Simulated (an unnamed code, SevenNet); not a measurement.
How the volume per atom of Ga₂O₃ (C2/m, No. 12) moves with the method

No measured value is used here.

```tsv
level (code)	value (Å³/atom)
SevenNet-l3i5	10.96
LDA (unnamed code)	10.22
PBE (unnamed code)	10.97
PBEsol (unnamed code)	10.56
PBE-D3(BJ) (unnamed code)	10.76
r²SCAN+rVV10 (unnamed code)	10.42
```

SevenNet-l3i5, LDA, PBE, PBEsol, PBE-D3(BJ), r²SCAN+rVV10: the relaxation could not lower the start's symmetry, so the cell can be a saddle point above a distorted one. The unnamed code's density-functional and Hartree–Fock values are scalar-relativistic unless marked +SOC, with PAW data made under PBE.

Machine-learned potentials (SevenNet-l3i5) are trained on DFT data: a solid inside that data is no test of them.

The unnamed code is a quantum-chemistry and plane-wave program.
